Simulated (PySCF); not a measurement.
## Two-photon absorption: `InChI=1S/C5H8O/c6-4-5-2-1-3-5/h4-5H,1-3H2`

Geometry:
```json
{"atom": "O1", "x (Å)": "-2.883", "y (Å)": "0.258", "z (Å)": "0.557"}
{"atom": "C2", "x (Å)": "-1.687", "y (Å)": "0.255", "z (Å)": "0.666"}
{"atom": "C3", "x (Å)": "-0.713", "y (Å)": "0.029", "z (Å)": "-0.448"}
{"atom": "C4", "x (Å)": "0.368", "y (Å)": "-1.037", "z (Å)": "-0.112"}
{"atom": "C5", "x (Å)": "1.440", "y (Å)": "0.065", "z (Å)": "-0.009"}
{"atom": "C6", "x (Å)": "0.412", "y (Å)": "1.100", "z (Å)": "-0.507"}
{"atom": "H7", "x (Å)": "-1.202", "y (Å)": "0.431", "z (Å)": "1.668"}
{"atom": "H8", "x (Å)": "-1.279", "y (Å)": "-0.132", "z (Å)": "-1.377"}
{"atom": "H9", "x (Å)": "0.185", "y (Å)": "-1.621", "z (Å)": "0.804"}
{"atom": "H10", "x (Å)": "0.526", "y (Å)": "-1.747", "z (Å)": "-0.936"}
{"atom": "H11", "x (Å)": "2.328", "y (Å)": "-0.070", "z (Å)": "-0.642"}
{"atom": "H12", "x (Å)": "1.786", "y (Å)": "0.248", "z (Å)": "1.019"}
{"atom": "H13", "x (Å)": "0.593", "y (Å)": "1.461", "z (Å)": "-1.529"}
{"atom": "H14", "x (Å)": "0.259", "y (Å)": "1.979", "z (Å)": "0.137"}
```

Level of theory: TDDFT CAM-B3LYP/def2-TZVPD excited states, vertical, gas phase (PySCF). Geometry: PBE0-D3(BJ)/def2-SVP.

Q: How strongly do the lowest singlets absorb one photon, and two photons of half the energy?

A: δ for parallel linear polarisation; σ at the peak of a Lorentzian of half width 0.1 eV, single beam; Ω is circular over linear.
| state | E (eV) | f | photon λ (nm) | δ (au) | σ (GM) | Ω | main |
| --- | --- | --- | --- | --- | --- | --- | --- |
| S1 | 4.28 | 0.000 | 579 | 0.64 | 0.00 | 1.50 | HOMO→LUMO 0.88, HOMO→LUMO+4 0.09 |
| S2 | 6.94 | 0.011 | 357 | 104 | 1.83 | 0.55 | HOMO→LUMO+1 0.40, HOMO→LUMO+3 0.38 |
| S3 | 7.33 | 0.037 | 338 | 1.62 | 0.03 | 1.26 | HOMO→LUMO+2 0.75, HOMO→LUMO+3 0.09 |
| S4 | 7.43 | 0.017 | 334 | 60 | 1.21 | 0.64 | HOMO→LUMO+1 0.39, HOMO→LUMO+3 0.33 |
| S5 | 7.49 | 0.001 | 331 | 3.63 | 0.07 | 1.50 | HOMO−2→LUMO 0.84 |
| S6 | 7.59 | 0.088 | 327 | 24.6 | 0.52 | 1.29 | HOMO−1→LUMO 0.84, HOMO→LUMO+1 0.08 |

Among these, the strongest one-photon state is S6, the strongest two-photon state S2, with a dipole change of 4.9 D (relaxed, norm of the difference vector).

Timing: the PySCF run behind this (14 atoms in its input) needed 70 s (wall time) on one thread of Arm Neoverse V2. The host was shared with other jobs.
